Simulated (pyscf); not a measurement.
**Four-centre exchange: `[CH3][InH2]` + `[ClH]` -> `[CH4]` + `[Cl][InH2]`**

Gas phase, singlet surface, charge 0. Bonds broken: C1–In2, Cl8–H9. Bonds formed: C1–H9, In2–Cl8. Single points on ωB97X-D3(BJ)/def2-SVP structures (PySCF, gas phase). Correlated levels are frozen-core, on RHF or UHF. ΔMP2 is the change of the MP2 total energy from the triple- to the quadruple-zeta basis.

Transition state (Å):

```xyz
9

C     -1.2309    -0.6791    -0.1339
In     0.0687     1.2021     0.1784
H     -1.2762    -1.4181    -0.9550
H     -2.2670    -0.4008     0.1102
H     -0.7985    -1.2512     0.7056
H     -0.9116     2.5445     0.5803
H      1.6993     0.8045     0.5106
Cl    -0.1502     0.9154    -2.4872
H     -0.7007     0.0326    -1.4409
```

One imaginary mode, 982i cm⁻¹; descent along it reached the two sides named, in the forms told below.

| bond | change | reactant side (Å) | saddle | product side |
|---|---|---|---|---|
| C1–In2 | breaks | 2.170 | 2.308 | 3.0 |
| Cl8–H9 | breaks | 1.287 | 1.475 | 2.9 |
| C1–H9 | forms | 2.8 | 1.580 | 1.101 |
| In2–Cl8 | forms | 2.9 | 2.7 | 2.364 |

Electronic energies relative to the separated reactants (kcal/mol):

```
level                             barrier  reaction energy  reverse barrier
--------------------------------  -------  ---------------  ---------------
ωB97X-D3(BJ)/def2-TZVP                2.8            -40.4             43.2
PBE/def2-TZVP                         0.7            -38.3             39.0
r²SCAN/def2-TZVP                     -0.2            -40.2             40.0
B3LYP-D3(BJ)/def2-TZVP                4.0            -39.8             43.8
PBE0-D3(BJ)/def2-TZVP                 1.5            -38.8             40.3
M06-2X/def2-TZVP                      2.3            -41.3             43.6
ωB97M-D3(BJ)/def2-TZVP                5.9            -38.5             44.4
HF/def2-TZVP                         19.7            -44.0             63.7
MP2/def2-QZVPP                        3.1            -37.6             40.7
CCSD/def2-TZVPP                       9.6            -37.1             46.6
CCSD(T)/def2-TZVPP                    7.0            -36.6             43.6
CCSD(T)/def2-TZVPP + ΔMP2(QZVPP)      5.5            -37.3             42.9
```

With CCSD(T)/def2-TZVPP + ΔMP2(QZVPP) energies and thermal terms (ideal gas, 1 atm, RRHO with modes under 100 cm⁻¹ raised to 100, one conformer, R ln 2 for chiral ones without a real mode under 150 cm⁻¹, and also for the twisted [CH3][InH2], which isn't truly chiral since its methyl group turns almost freely; this raises ΔG‡ and ΔG by RT ln 2), in kcal/mol:

| T (K) | ΔH‡ | ΔG‡ | ΔH | ΔG |
|---|---|---|---|---|
| 298 | 4.7 | 15.5 | -35.2 | -33.5 |
| 600 | 4.7 | 26.4 | -36.0 | -31.6 |
| 900 | 5.0 | 37.2 | -36.7 | -29.2 |
| 1200 | 5.5 | 47.8 | -37.3 | -26.6 |

On the reactant side the descent ends in an adduct with a Cl–In contact, 7.1 kcal/mol under the separated species and 9.9 kcal/mol under the saddle at ωB97X-D3(BJ)/def2-TZVP. On the product side the descent ends in a complex, 4.0 kcal/mol under the separated species and 47.2 kcal/mol under the saddle at ωB97X-D3(BJ)/def2-TZVP. At r²SCAN the saddle lies under the separated reactants, which points to a path from their complex (located at ωB97X-D3(BJ) alone). What is counted as formed (Cl–In) is already present as a longer contact in the reactant adduct; forming that adduct is a step of its own. This is the saddle that the search found; another between the same sides may lie lower. The CCSD(T) − MP2 part came from the unnamed code, without density fitting, on the same reference. The frozen core leaves the outer d or s,p core shells of the metals and heavy elements correlated in the MP2 and CC values, and def2-TZVPP describes them poorly, which can shift differences by a few kcal/mol. Elements past Kr carry the def2 core potentials, without spin-orbit coupling.
